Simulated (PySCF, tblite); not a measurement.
# C4H4: changes of charge, part 2 of 2

tblite 0.8.0 and PySCF 2.14.0. Atoms count from 0. Earlier steps stand in the parts before.

## (14) Harmonic vibrations (C₄H₄− (doublet), [CH]=[C-]C=C): PBE0-D3(BJ)/ma-def2-SVP

Job settings and geometry (Å):

```
{"job": {"xc": "PBE0", "basis": "ma-def2-SVP", "d3": "d3bj", "grid": 2, "kind": "hessian"}, "charge": -1, "multiplicity": 2}
C      0.768539     0.069709     2.092467
C      0.145216     0.136074     0.988744
C     -0.579863     0.034976    -0.180205
C     -0.117253    -0.330630    -1.458060
H      1.349980     0.805667     2.658530
H     -1.651583     0.276006    -0.095569
H      0.930626    -0.591965    -1.631986
H     -0.803087    -0.367828    -2.309466
```

Log:

```text
coarse grid: 6824 points
cycle   1  E = -154.3155467717  dE =  3.204e-01  |g| = 3.216e-01  |ddm| = 2.691e+00
cycle   2  E = -154.2888488437  dE =  2.670e-02  |g| = 3.983e-01  |ddm| = 4.099e+00
cycle   3  E = -154.3931501447  dE = -1.043e-01  |g| = 2.430e-02  |ddm| = 3.283e+00
cycle   4  E = -154.3929130347  dE =  2.371e-04  |g| = 3.442e-02  |ddm| = 9.685e-02
cycle   5  E = -154.3935477822  dE = -6.347e-04  |g| = 6.073e-03  |ddm| = 5.085e-02
cycle   6  E = -154.3935731926  dE = -2.541e-05  |g| = 3.580e-03  |ddm| = 2.701e-02
cycle   7  E = -154.3935872863  dE = -1.409e-05  |g| = 1.212e-03  |ddm| = 2.231e-02
cycle   8  E = -154.3935901410  dE = -2.855e-06  |g| = 7.095e-04  |ddm| = 1.464e-02
final grid: 66320 points
cycle   9  E = -154.4190371832  dE = -1.068e-05  |g| = 3.640e-03  |ddm| = 5.472e-02
cycle  10  E = -154.4190327149  dE =  4.468e-06  |g| = 4.644e-03  |ddm| = 2.765e-02
cycle  11  E = -154.4190452347  dE = -1.252e-05  |g| = 1.133e-03  |ddm| = 8.754e-03
cycle  12  E = -154.4190459746  dE = -7.399e-07  |g| = 1.303e-04  |ddm| = 1.712e-03
cycle  13  E = -154.4190460118  dE = -3.724e-08  |g| = 9.449e-05  |ddm| = 2.085e-03
cycle  14  E = -154.4190460282  dE = -1.635e-08  |g| = 4.981e-05  |ddm| = 1.305e-03
cycle  15  E = -154.4190460344  dE = -6.276e-09  |g| = 2.049e-05  |ddm| = 6.859e-04
cycle  16  E = -154.4190460353  dE = -8.200e-10  |g| = 1.492e-05  |ddm| = 9.597e-05
cycle  17  E = -154.4190460356  dE = -3.108e-10  |g| = 5.348e-06  |ddm| = 6.134e-05
cycle  18  E = -154.4190460357  dE = -1.047e-10  |g| = 2.378e-06  |ddm| = 7.557e-05
cycle  19  E = -154.4190460357  dE = -1.216e-11  |g| = 1.206e-06  |ddm| = 1.576e-05
converged SCF energy = -154.4190460357

mode    cm-1
  1     223.2
  2     318.4
  3     402.1
  4     530.6
  5     566.7
  6     599.0
  7     649.1
  8     813.9
  9     907.2
 10    1090.4
 11    1214.3
 12    1386.1
 13    1504.2
 14    2006.9
 15    3093.5
 16    3148.7
 17    3157.5
 18    3249.2
ZPE 148.702  H(298)-E 164.104  G(298)-E 77.857 kJ/mol  S 289.27 J/(mol K)
```

Wall time 1.9 min (1 thread of Arm Neoverse V1, shared host); peak memory 1.5 GiB.

Zero-point energy 148.70 kJ/mol (xTB gave 142.25).

## (15) Single point (C4H4): wB97X-D3(BJ)/ma-def2-TZVP

Geometry: PBE0-D3(BJ)/ma-def2-SVP, that of another charge or spin state.

The job, as its differences from that of step 14:

```diff
@@ -1,2 +1,2 @@
-{"job": {"xc": "PBE0", "basis": "ma-def2-SVP", "d3": "d3bj", "grid": 2, "kind": "hessian"}, "charge": -1, "multiplicity": 2}
+{"job": {"kind": "sp", "xc": "wB97X", "basis": "ma-def2-TZVP", "d3": "d3bj", "grid": 2}, "charge": 0, "multiplicity": 1}
 C      0.768539     0.069709     2.092467
```

Log:

```text
coarse grid: 6824 points
cycle   1  E = -154.8205481841  dE =  3.872e-01  |g| = 2.436e-01  |ddm| = 2.191e+00
cycle   2  E = -154.8306636159  dE = -1.012e-02  |g| = 2.008e-01  |ddm| = 5.070e-01
cycle   3  E = -154.8399430513  dE = -9.279e-03  |g| = 7.613e-02  |ddm| = 1.782e-01
cycle   4  E = -154.8413879442  dE = -1.445e-03  |g| = 2.449e-02  |ddm| = 8.082e-02
cycle   5  E = -154.8415512171  dE = -1.633e-04  |g| = 5.962e-03  |ddm| = 3.150e-02
cycle   6  E = -154.8415641701  dE = -1.295e-05  |g| = 2.377e-03  |ddm| = 1.235e-02
cycle   7  E = -154.8415668169  dE = -2.647e-06  |g| = 7.344e-04  |ddm| = 4.981e-03
final grid: 66320 points
cycle   8  E = -154.8295094083  dE = -2.201e-05  |g| = 1.774e-03  |ddm| = 6.864e-02
cycle   9  E = -154.8295099994  dE = -5.911e-07  |g| = 1.094e-03  |ddm| = 4.279e-03
cycle  10  E = -154.8295102710  dE = -2.716e-07  |g| = 3.247e-04  |ddm| = 1.044e-03
cycle  11  E = -154.8295103025  dE = -3.153e-08  |g| = 1.378e-04  |ddm| = 4.230e-04
cycle  12  E = -154.8295103097  dE = -7.167e-09  |g| = 5.123e-05  |ddm| = 1.817e-04
converged SCF energy = -154.8295103097
```

It took 3.8 s on 1 thread of Arm Neoverse V1, shared host; peak memory 0.58 GiB.

## (16) Single point (C4H4− (doublet), [CH]=[C-]C=C): wB97X-D3(BJ)/ma-def2-TZVP

Geometry: PBE0-D3(BJ)/ma-def2-SVP.

The job, as its differences from that of step 15:

```diff
@@ -1,2 +1,2 @@
-{"job": {"kind": "sp", "xc": "wB97X", "basis": "ma-def2-TZVP", "d3": "d3bj", "grid": 2}, "charge": 0, "multiplicity": 1}
+{"job": {"kind": "sp", "xc": "wB97X", "basis": "ma-def2-TZVP", "d3": "d3bj", "grid": 2}, "charge": -1, "multiplicity": 2}
 C      0.768539     0.069709     2.092467
```

Log:

```text
final grid: 66320 points
cycle   1  E = -154.8277498911  dE = -1.594e-02  |g| = 1.463e-01  |ddm| = 4.909e+00
cycle   2  E = -154.8304802028  dE = -2.730e-03  |g| = 1.349e-01  |ddm| = 3.544e+00
cycle   3  E = -154.8397013863  dE = -9.221e-03  |g| = 2.738e-02  |ddm| = 4.597e-01
cycle   4  E = -154.8401590525  dE = -4.577e-04  |g| = 7.204e-03  |ddm| = 2.343e-01
cycle   5  E = -154.8403606252  dE = -2.016e-04  |g| = 3.517e-03  |ddm| = 8.066e-01
cycle   6  E = -154.8403968795  dE = -3.625e-05  |g| = 2.078e-03  |ddm| = 3.192e-01
cycle   7  E = -154.8404098891  dE = -1.301e-05  |g| = 7.045e-04  |ddm| = 2.257e-01
cycle   8  E = -154.8404123198  dE = -2.431e-06  |g| = 2.523e-04  |ddm| = 1.078e-01
cycle   9  E = -154.8404125843  dE = -2.645e-07  |g| = 1.487e-04  |ddm| = 3.014e-02
cycle  10  E = -154.8404126423  dE = -5.801e-08  |g| = 7.592e-05  |ddm| = 1.453e-02
cycle  11  E = -154.8404126653  dE = -2.301e-08  |g| = 3.642e-05  |ddm| = 9.144e-03
cycle  12  E = -154.8404126711  dE = -5.756e-09  |g| = 2.178e-05  |ddm| = 3.008e-03
converged SCF energy = -154.8404126711
```

It took 9.3 s on 1 thread of Arm Neoverse V1, shared host; peak memory 0.62 GiB.

## (17) Single point (C₄H₄− (doublet), [CH]=[C-]C=C): wB97X-D3(BJ)/ma-def2-TZVP in dimethylsulfoxide

Geometry: PBE0-D3(BJ)/ma-def2-SVP.

The job, as its differences from that of step 16:

```diff
@@ -1,2 +1,2 @@
-{"job": {"kind": "sp", "xc": "wB97X", "basis": "ma-def2-TZVP", "d3": "d3bj", "grid": 2}, "charge": -1, "multiplicity": 2}
+{"job": {"kind": "sp", "xc": "wB97X", "basis": "ma-def2-TZVP", "d3": "d3bj", "grid": 2, "solvent": "dimethylsulfoxide"}, "charge": -1, "multiplicity": 2}
 C      0.768539     0.069709     2.092467
```

Log:

```text
final grid: 66320 points
cycle   1  E = -154.9310829256  dE = -2.748e-03  |g| = 2.096e-02  |ddm| = 2.329e+00
cycle   2  E = -154.9314941260  dE = -4.112e-04  |g| = 1.129e-02  |ddm| = 4.850e-01
cycle   3  E = -154.9316071284  dE = -1.130e-04  |g| = 4.108e-03  |ddm| = 1.243e-01
cycle   4  E = -154.9316572761  dE = -5.015e-05  |g| = 2.685e-03  |ddm| = 1.276e-01
cycle   5  E = -154.9316728210  dE = -1.554e-05  |g| = 1.484e-03  |ddm| = 3.504e-02
cycle   6  E = -154.9316860303  dE = -1.321e-05  |g| = 8.079e-04  |ddm| = 1.906e-02
cycle   7  E = -154.9316891064  dE = -3.076e-06  |g| = 3.831e-04  |ddm| = 9.749e-03
cycle   8  E = -154.9316896378  dE = -5.315e-07  |g| = 1.860e-04  |ddm| = 5.778e-03
cycle   9  E = -154.9316898111  dE = -1.733e-07  |g| = 8.196e-05  |ddm| = 3.091e-03
cycle  10  E = -154.9316898453  dE = -3.417e-08  |g| = 4.582e-05  |ddm| = 8.469e-04
cycle  11  E = -154.9316898574  dE = -1.212e-08  |g| = 1.866e-05  |ddm| = 1.071e-03
cycle  12  E = -154.9316898585  dE = -1.111e-09  |g| = 9.518e-06  |ddm| = 1.920e-04
converged SCF energy = -154.9316898585
```

It took 9.6 s on 1 thread of Arm Neoverse V1, shared host; peak memory 0.62 GiB.

## (18) Changes of charge: wB97X-D3(BJ)/ma-def2-TZVP

This step combines the energies above: geometries from PBE0-D3(BJ)/ma-def2-SVP, zero-point and thermal terms from PBE0-D3(BJ)/ma-def2-SVP.

Job settings and geometry (Å):

```
{"job": {"kind": "rx", "dirs": [1, -1], "geom": {"xc": "PBE0", "basis": "ma-def2-SVP", "d3": "d3bj", "grid": 1}, "hess": 1, "level": {"xc": "wB97X", "basis": "ma-def2-TZVP", "d3": "d3bj", "solvents": ["dimethylsulfoxide"]}}, "charge": 0, "multiplicity": 1}
C      0.814202     0.405019     1.946399
C      0.160764     0.225721     0.938159
C     -0.628769     0.021792    -0.228587
C     -0.141378    -0.356876    -1.419805
H      1.399452     0.560898     2.834238
H     -1.706089     0.193424    -0.115871
H      0.926254    -0.536869    -1.568679
H     -0.806028    -0.495353    -2.275666
```

Output (the driver's rows laid out field by field):

```text
ionisation and electron attachment, wB97X-D3(BJ)/ma-def2-TZVP // PBE0-D3(BJ)/ma-def2-SVP

row 1
  change                  oxidation
  charge                  1
  multiplicity            2
  vertical_ev             9.4445
  vertical_s2             0.784
  formula                 C4H4
  smiles                  [CH]=[C+]C=C
  kept                    yes
  pieces                  1
  point_group             Cs
  adiabatic_electronic_ev 9.3489
  adiabatic_ev            9.3197
  free_energy_ev          9.2971
  s2                      0.789
  bonds_moved             2 3 1.342 1.391; 1 2 1.423 1.378; 0 1 1.215 1.236; 0 4 1.075 1.085
  spin_on                 0 C 0.477; 3 C 0.469; 2 C 0.081
  charge_moved            0 C 0.289; 3 C 0.23; 1 C 0.107; 2 C 0.098
  vertical_back_ev        9.1381
  relaxation_parent_ev    0.2108
  relaxation_ion_ev       0.0956
  reorganisation_ev       0.3064
  solution                solvent dimethylsulfoxide, absolute_potential_v 6.907, solvation_parent_kj -14.88, solvation_ion_kj -245.49

row 2
  change                  reduction
  charge                  -1
  multiplicity            2
  vertical_ev             -0.7965
  vertical_s2             0.759
  formula                 C4H4
  smiles                  [CH]=[C-]C=C
  kept                    yes
  pieces                  1
  point_group             C1
  adiabatic_electronic_ev -0.5413
  adiabatic_ev            -0.4137
  free_energy_ev          -0.388
  s2                      0.773
  bonds_moved             2 3 1.342 1.407; 0 1 1.215 1.269; 1 2 1.423 1.379; 0 4 1.075 1.096
  spin_on                 3 C 0.54; 0 C 0.3; 1 C 0.095
  charge_moved            0 C -0.321; 3 C -0.259; 2 C -0.113; 4 H -0.086
  vertical_back_ev        0.2967
  relaxation_parent_ev    0.838
  relaxation_ion_ev       0.2552
  reorganisation_ev       1.0932
  solution                solvent dimethylsulfoxide, absolute_potential_v 1.9415, solvation_parent_kj -14.88, solvation_ion_kj -239.65
```

It took 6.6 min on 1 thread of Arm Neoverse V1, shared host; peak memory 0.62 GiB.

Some single points behind these values are not shown above.

Energy taken up on oxidation, or given off on reduction (eV; adiabatic with zero-point energy):

```csv
change,product,vertical,adiabatic,free energy,reorganisation,⟨S²⟩
oxidation (multiplicity 2),[CH]=[C+]C=C,9.44,9.32,9.30,0.31,0.79
reduction (multiplicity 2),[CH]=[C-]C=C,-0.80,-0.41,-0.39,1.09,0.77
```

On oxidation to multiplicity 2 charge changes most on C0 (+0.29 e), C3 (+0.23 e), C1 (+0.11 e); the spin sits on C0 (0.48), C3 (0.47), C2 (0.08); the bond C2–C3 goes from 1.342 to 1.391 Å; the absolute potential is 6.91 V in dimethylsulfoxide.

On reduction to multiplicity 2 charge changes most on C0 (-0.32 e), C3 (-0.26 e), C2 (-0.11 e); the spin sits on C3 (0.54), C0 (0.30), C1 (0.10); the bond C2–C3 goes from 1.342 to 1.407 Å; the absolute potential is 1.94 V in dimethylsulfoxide.

## (19) Summary of results

This closing draws on all 2 parts.

| quantity | value |
| --- | --- |
| strongest single infrared mode (GFN2-xTB) | 3133 cm⁻¹, 42 km/mol |
| zero-point energy (GFN2-xTB) | 37.2 kcal/mol |
| point group | Cs |
| rotational constants (main isotopes) | 50.79, 4.70, 4.30 GHz |
| ionisation energy (wB97X-D3(BJ)/ma-def2-TZVP) | vertical 9.44 eV, adiabatic 9.32 eV |
| electron affinity (wB97X-D3(BJ)/ma-def2-TZVP) | vertical -0.80 eV, adiabatic -0.41 eV (unbound: the value hangs on the basis) |

What this shows: All 18 modes are real, so the xTB geometry is a minimum. The strongest single mode, at 3133 cm⁻¹, moves mainly H7 and H6. Unscaled tight-binding wavenumbers are off by several per cent, some by more. Its intensities can rank the bands wrongly. Relaxing lowered the energy by 0.050 eV in 2 steps; the close pair that moved most is C0–H4, from 1.049 to 1.075 Å (PBE0/ma-def2-SVP). At wB97X-D3(BJ)/ma-def2-TZVP, relaxation with the zero-point term after oxidation moves the energy taken up from 9.44 eV (vertical) to 9.32 eV (adiabatic, with zero-point energy). At wB97X-D3(BJ)/ma-def2-TZVP, relaxation with the zero-point term after reduction moves the energy given off from -0.80 eV (vertical) to -0.41 eV (adiabatic, with zero-point energy).
